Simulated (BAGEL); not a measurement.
# NEVPT2(11,8)/6-31G(d) (density fitting with cc-pvqz-jkfit, spherical functions) run of NS (Mononitrogen monosulfide)

Aim: the energy change on altering one bond length of NS (Mononitrogen monosulfide) at NEVPT2(11,8)/6-31G* (density fitting with cc-pvqz-jkfit, spherical functions), from 2 runs. 

Program for the calculation: BAGEL 1.2.2.

4 further runs of the same task are left out: 4 that didn't finish. Runs told in other sessions of the task aren't counted.

## (1) The structure to begin with

NS has 2 atoms, charge 0, and is taken as a doublet. SMILES: `[N]=S`. The shape is that of a PBE0-D4/def2-TZVP optimisation.

Bond lengths: N1–S2 1.486 Å.

## (2) A single-point energy at NEVPT2(11,8)/6-31G(d) (density fitting with cc-pvqz-jkfit, spherical functions)

input.json reads:

```json
{ "bagel": [

{
  "title": "molecule",
  "basis": "6-31gs.json",
  "df_basis": "cc-pvqz-jkfit",
  "angstrom": true,
  "geometry": [
    { "atom": "N", "xyz": [       0.000000,       0.000000,      -0.011220 ] },
    { "atom": "S", "xyz": [       0.000000,       0.000000,       1.474400 ] }
  ]
},

{ "title": "hf", "charge": 1 },

{ "title": "casscf", "nstate": 1, "nact": 8, "nclosed": 6, "nspin": 1, "maxiter": 200, "natocc": true },

{ "title": "nevpt2", "nstate": 1, "nact": 8, "nclosed": 6, "nspin": 1, "maxiter": 200, "natocc": true, "ncore": 6 },

{ "title": "print", "file": "orbitals.molden", "orbitals": true }

]}
```

The basis set 6-31G* is read from a file made from the Basis Set Exchange's data (not shown).

Launch:

```
$ BAGEL_NUM_THREADS=1 BAGEL input.json > input.out
```

Standard output:

```text
* using 1 threads per process

  ===============================================================
  ===============================================================

  *** Geometry ***

  { "atom" : "N", "xyz" : [      0.000000,      0.000000,     -0.021203 ] },
  { "atom" : "S", "xyz" : [      0.000000,      0.000000,      2.786212 ] },

  Number of auxiliary basis functions:      254

  Since a DF basis is specified, we compute 2- and 3-index integrals:
    o Being stored without compression. Storage requirement is 0.002 GB

  Number of basis functions:       32
  Number of electrons      :       23

    * METHOD: MOLECULE                             0.04

  *** RHF ***

  === Nuclear Repulsion ===
    39.8943522536

      * DIIS with orbital gradients will be used.

  === RHF iteration (6-31gs.json) ===
      0       -451.41043013          0.03770875           0.01
      1       -451.37613453          0.04359913           0.00
      2       -451.54833225          0.00345659           0.00
      3       -451.55016240          0.00119509           0.00
      4       -451.55057900          0.00037748           0.00
      5       -451.55062631          0.00007624           0.00
      6       -451.55062765          0.00000803           0.00
      7       -451.55062766          0.00000200           0.00
      8       -451.55062767          0.00000029           0.00
      9       -451.55062767          0.00000004           0.00
     10       -451.55062767          0.00000001           0.00
     11       -451.55062767          0.00000001           0.00
    * SCF iteration converged.

    * Permanent dipole moment:
           (    0.000000,    -0.000000,    -0.777678) a.u.

    * METHOD: HF                                   0.09

  ---------------------------
      CASSCF calculation
  ---------------------------

    * nstate   :      1
    * nclosed  :      6
    * nact     :      8
    * nvirt    :     18
  === CASSCF iteration (6-31gs.json) ===

    * Using the second-order algorithm

      0  0      -451.92781662     2.67e-02      0.02

      1  0      -451.97133757     2.90e-03      0.05

      2  0      -451.97691164     8.05e-04      0.05

      3  0      -451.97745793     2.91e-04      0.05

      4  0      -451.97753688     1.09e-04      0.05

      5  0      -451.97754785     4.23e-05      0.05

      6  0      -451.97754935     1.66e-05      0.05

      7  0      -451.97754955     6.50e-06      0.05

      8  0      -451.97754958     2.54e-06      0.05

      9  0      -451.97754959     9.91e-07      0.05

     10  0      -451.97754959     3.84e-07      0.05

     11  0      -451.97754959     1.48e-07      0.05

     12  0      -451.97754959     5.70e-08      0.05

     13  0      -451.97754959     2.18e-08      0.05

     14  0      -451.97754959     8.32e-09      0.04

    * Second-order optimization converged. *

     guess   0:   closed 11111...             open .....1..

  === FCI iteration ===

      0  0      -451.87511535     9.96e-03      0.00
      1  0      -451.96501180     3.82e-03      0.00
      2  0      -451.97559040     1.46e-03      0.00
      3  0      -451.97729784     5.10e-04      0.00
      4  0      -451.97752710     1.49e-04      0.00
      5  0      -451.97754771     4.37e-05      0.00
      6  0      -451.97754944     1.22e-05      0.00
      7  0      -451.97754957     4.00e-06      0.00
      8  0      -451.97754958     1.51e-06      0.00
      9  0      -451.97754959     5.90e-07      0.00
     10  0      -451.97754959     2.14e-07      0.00
     11  0      -451.97754959     6.30e-08      0.00
     12  0      -451.97754959     1.66e-08      0.00
     13  0      -451.97754959     5.00e-09      0.00
     14  0      -451.97754959     1.42e-09      0.00
     15  0      -451.97754959     4.11e-10      0.00
     16  0      -451.97754959     1.31e-10      0.00
     17  0 *    -451.97754959     4.53e-11      0.00

     * ci vector, state   0, <S^2> = 0.7500
       22222a..     0.9598225320
       2222.a2.     0.1582943826
       22a2b2a.     0.1094301981
       22a2a2b.     0.0767751383
       222.2a.2     0.0630625274
       22ab22.a    -0.0595502613
       222baaba    -0.0588666931
       222abaab    -0.0581718465
       2.222a2.     0.0577932749
       22aa22.b    -0.0508399601

    * METHOD: CASSCF                               0.72

    * freezing 6 orbitals

  === DF-NEVPT2 calculation ===

    * 3-index integral transformation done
    * assembly done

      NEVPT2 correlation energy:   -0.1664290706      0.01

          (+0)      0.0000000000
          (+0)'     0.0000000000
          (+1)      0.0000000000
          (+1)'     0.0000000000
          (+2)      0.0000000000
          (-1)      0.0000000000
          (-1)'    -0.0817657746
          (-2)     -0.0846632960

      NEVPT2 total energy:       -452.1439786577

    * METHOD: NEVPT2                               7.38

    * METHOD: PRINT                                0.00

  ===============================================================
```

It took 8.4 s on 1 thread of Arm Neoverse V1, shared host; peak memory 0.48 GiB.

## (3) The distorted shape at the same level

input.json reads:

```json
{ "bagel": [

{
  "title": "molecule",
  "basis": "6-31gs.json",
  "df_basis": "cc-pvqz-jkfit",
  "angstrom": true,
  "geometry": [
    { "atom": "N", "xyz": [    0.000000,    0.000000,   -1.794000 ] },
    { "atom": "S", "xyz": [    0.000000,    0.000000,    1.474400 ] }
  ]
},
{
  "title": "hf",
  "charge": 1
},
{
  "title": "casscf",
  "nstate": 1,
  "nact": 8,
  "nclosed": 6,
  "nspin": 1,
  "maxiter": 200,
  "natocc": true
},
{
  "title": "nevpt2",
  "nstate": 1,
  "nact": 8,
  "nclosed": 6,
  "nspin": 1,
  "maxiter": 200,
  "natocc": true,
  "ncore": 6
},
{
  "title": "print",
  "file": "orbitals.molden",
  "orbitals": true
}

]}
```

The basis set 6-31G* is read from a file made from the Basis Set Exchange's data (not shown).

Launch:

```
$ BAGEL_NUM_THREADS=1 BAGEL input.json > input.out
```

Standard output:

```text
* using 1 threads per process

  ===============================================================
  ===============================================================

  *** Geometry ***

  { "atom" : "N", "xyz" : [      0.000000,      0.000000,     -3.390169 ] },
  { "atom" : "S", "xyz" : [      0.000000,      0.000000,      2.786212 ] },

  Number of auxiliary basis functions:      254

  Since a DF basis is specified, we compute 2- and 3-index integrals:
    o Being stored without compression. Storage requirement is 0.002 GB

  Number of basis functions:       32
  Number of electrons      :       23

    * METHOD: MOLECULE                             0.04

  *** RHF ***

  === Nuclear Repulsion ===
    18.1335967431

      * DIIS with orbital gradients will be used.

  === RHF iteration (6-31gs.json) ===
      0       -449.77392387          0.11515365           0.00
      1       -448.04284863          0.06539912           0.00
      2       -446.04959023          0.10813429           0.00
      3       -446.56515249          0.10188324           0.00
      4       -446.58198854          0.10162212           0.00
      5       -446.59228788          0.10338188           0.00
[... 33 lines of this table left out ...]
     39       -451.14122894          0.00000002           0.00
     40       -451.14122894          0.00000001           0.00
    * SCF iteration converged.

    * Permanent dipole moment:
           (   -0.000000,     0.000000,     2.877302) a.u.

    * METHOD: HF                                   0.23

  ---------------------------
      CASSCF calculation
  ---------------------------

    * nstate   :      1
    * nclosed  :      6
    * nact     :      8
    * nvirt    :     18
  === CASSCF iteration (6-31gs.json) ===

    * Using the second-order algorithm

      0  0      -451.82189104     2.42e-02      0.03

      1  0      -451.85402433     9.61e-04      0.08

      2  0      -451.85409005     1.14e-04      0.07

[... 9 lines of this table left out ...]

      8  0      -451.85409073     5.41e-09      0.06

    * Second-order optimization converged. *

     guess   0:   closed 111.1.1.             open .....1..

  === FCI iteration ===

      0  0      -451.62562763     4.62e-03      0.00
      1  0      -451.65469311     3.31e-03      0.00
      2  0      -451.66789709     1.41e-03      0.00
      3  0      -451.67399573     1.91e-03      0.00
      4  0      -451.67970263     2.28e-03      0.00
      5  0      -451.69108519     1.55e-03      0.00
[... 20 lines of this table left out ...]

     19  0      -451.85409036     1.29e-05      0.00

    ** throwing out 1 trial vectors **
     20  0      -451.85409060     8.53e-06      0.00
    ** throwing out 1 trial vectors **
     21  0      -451.85409068     5.57e-06      0.00
    ** throwing out 1 trial vectors **
     22  0      -451.85409072     2.21e-06      0.00
    ** throwing out 1 trial vectors **
     23  0      -451.85409073     1.31e-06      0.00
    ** throwing out 1 trial vectors **
     24  0      -451.85409073     7.93e-07      0.00
    ** throwing out 1 trial vectors **
     25  0      -451.85409073     6.50e-07      0.00
    ** throwing out 1 trial vectors **
     26  0      -451.85409073     3.66e-07      0.00
    ** throwing out 1 trial vectors **
     27  0      -451.85409073     1.70e-07      0.00
    ** throwing out 1 trial vectors **
     28  0      -451.85409073     8.50e-08      0.00
    ** throwing out 1 trial vectors **
     29  0      -451.85409073     6.97e-08      0.00
    ** throwing out 1 trial vectors **
     30  0      -451.85409073     3.83e-08      0.00
    ** throwing out 1 trial vectors **
     31  0      -451.85409073     2.22e-08      0.00
    ** throwing out 1 trial vectors **
     32  0      -451.85409073     1.64e-08      0.00
    ** throwing out 1 trial vectors **
     33  0      -451.85409073     1.57e-08      0.00
    ** throwing out 1 trial vectors **
     34  0      -451.85409073     1.18e-08      0.00
    ** throwing out 1 trial vectors **
     35  0      -451.85409073     7.67e-09      0.00
    ** throwing out 1 trial vectors **
     36  0      -451.85409073     5.03e-09      0.00
    ** throwing out 1 trial vectors **
     37  0      -451.85409073     3.06e-09      0.00
    ** throwing out 1 trial vectors **
     38  0      -451.85409073     1.80e-09      0.00
    ** throwing out 1 trial vectors **
     39  0      -451.85409073     9.61e-10      0.00
    ** throwing out 1 trial vectors **
     40  0      -451.85409073     6.67e-10      0.00
    ** throwing out 1 trial vectors **
     41  0      -451.85409073     3.79e-10      0.00
    ** throwing out 1 trial vectors **
     42  0      -451.85409073     1.83e-10      0.00
    ** throwing out 1 trial vectors **
     43  0      -451.85409073     1.41e-10      0.00
    ** throwing out 1 trial vectors **
     44  0 *    -451.85409073     9.00e-11      0.00

     * ci vector, state   0, <S^2> = 0.7500
       22222a..     0.4104436380
       2222.a2.     0.3885833420
       222.2a.2     0.3196867212
       222..a22     0.3074744857
       2222aba.    -0.2657847763
       222a2b.a     0.2327207553
       222baaab    -0.2296073591
       222ababa    -0.2279868308
       222a.b2a     0.2220513181
       222.aba2    -0.2086742279
       2222baa.    -0.1329311600
       2222aab.    -0.1328536163
       222b2a.a     0.1164923777
       222baaba    -0.1163223271
       222abaab    -0.1162965885
       222a2a.b     0.1162283776
       222bbaaa    -0.1125130761
       222aaabb    -0.1124621983
       222a.a2b     0.1110709806
       222b.a2a     0.1109803376
       222.baa2    -0.1043502169
       222.aab2    -0.1043240109

    * METHOD: CASSCF                               0.63

    * freezing 6 orbitals

  === DF-NEVPT2 calculation ===

    * 3-index integral transformation done
    * assembly done

      NEVPT2 correlation energy:   -0.1476676021      0.01

          (+0)      0.0000000000
          (+0)'     0.0000000000
          (+1)      0.0000000000
          (+1)'     0.0000000000
          (+2)      0.0000000000
          (-1)      0.0000000000
          (-1)'    -0.0688723897
          (-2)     -0.0787952124

      NEVPT2 total energy:       -452.0017583325

    * METHOD: NEVPT2                               7.91

    * METHOD: PRINT                                0.00

  ===============================================================
```

Run time: 9 s. Hardware: 1 thread of Arm Neoverse V1, shared host; peak memory 0.49 GiB.

## (4) Results

At NEVPT2(11,8)/6-31G* (density fitting with cc-pvqz-jkfit, spherical functions), 6 core orbitals frozen:

| quantity | value |
| --- | --- |
| first shape: total energy | -452.14398 Eh |
| distorted shape: total energy | -452.00176 Eh |
| energy change with the N1–S2 bond stretched from 1.486 to 3.268 Å | 3.870 eV |

What this shows: With the N1–S2 bond stretched from 1.486 to 3.268 Å the energy rises by 3.87 eV (373 kJ/mol). The first shape isn't relaxed at this level, so the change isn't measured from a minimum. 
